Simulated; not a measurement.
Process, species as SMILES: C(S)[CH2] → [CH2]SC

Property: isomerisation energy (enthalpy at 298 K), in kcal/mol. Conventions: frozen cores in correlated levels; 6-311+G** with 5d, 6d on Na to Ar; six Cartesian d functions in 6-31G* and its kin unless marked 5d; spin-orbit terms left out; non-relativistic; UHF or UKS for open shells; LANL2DZ with its own core potentials from Na on. CBS(X,Y): correlation extrapolated as X^-3; Hartree-Fock from the larger set. [CCSD(T)-MP2]/basis is that difference in the basis named. First-principles rows: single points at B3LYP-D3(BJ) geometries, with unscaled harmonic terms from B3LYP/6-31G* at its own minima.

Coupled cluster is a level with limits of its own, used here on species with T1 under 0.025 (0.045 for open shells) and stable references: RI-MP2/CBS(cc-pV(T+d)Z,cc-pV(Q+d)Z)+[CCSD(T)-MP2]/cc-pV(T+d)Z.

Value to compare with, RI-MP2/CBS(cc-pV(T+d)Z,cc-pV(Q+d)Z)+[CCSD(T)-MP2]/cc-pV(T+d)Z: -5.5 kcal/mol.

```json
[
 {"level": "HF/STO-3G", "program": "unnamed code", "isomerisation energy (enthalpy at 298 K) (kcal/mol)": "-7.5", "difference": "-2.0"},
 {"level": "HF/3-21G", "program": "unnamed code", "isomerisation energy (enthalpy at 298 K) (kcal/mol)": "5.1", "difference": "10.6"},
 {"level": "HF/LANL2DZ", "program": "unnamed code", "isomerisation energy (enthalpy at 298 K) (kcal/mol)": "3.7", "difference": "9.2"},
 {"level": "HF/6-31G*", "program": "unnamed code", "isomerisation energy (enthalpy at 298 K) (kcal/mol)": "-1.3", "difference": "4.2"},
 {"level": "HF/6-311+G**", "program": "unnamed code", "isomerisation energy (enthalpy at 298 K) (kcal/mol)": "0.5", "difference": "6.0"}
]
```

Among the 5 habitual levels, HF/3-21G lies farthest from RI-MP2/CBS(cc-pV(T+d)Z,cc-pV(Q+d)Z)+[CCSD(T)-MP2]/cc-pV(T+d)Z (10.6 kcal/mol) and HF/STO-3G nearest (-2.0); 4 of 5 lie above it, and their mean absolute difference is 6.4 kcal/mol, the median 6.0. One case shows no general order.

The sets are all those run for this method; runs whose electronic state is in doubt are left out.
